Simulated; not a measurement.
**How the elastic constant C11 of zinc-blende AgI (metastable phase) moves with the method**

No measured value is used here.

```tsv
level (code)	value (GPa)	cell (Å³/atom)
LDA	46.4	31.98
PBE	30.5	36.38
PBEsol	(withheld)	33.55
```

**Question.** Some entries are withheld; supply them.

**Answer.** 
- PBEsol, value (GPa): 38.9

Each level is taken at its own relaxed cell. The program's density-functional and Hartree–Fock values are scalar-relativistic unless marked +SOC, with PAW data made under PBE.
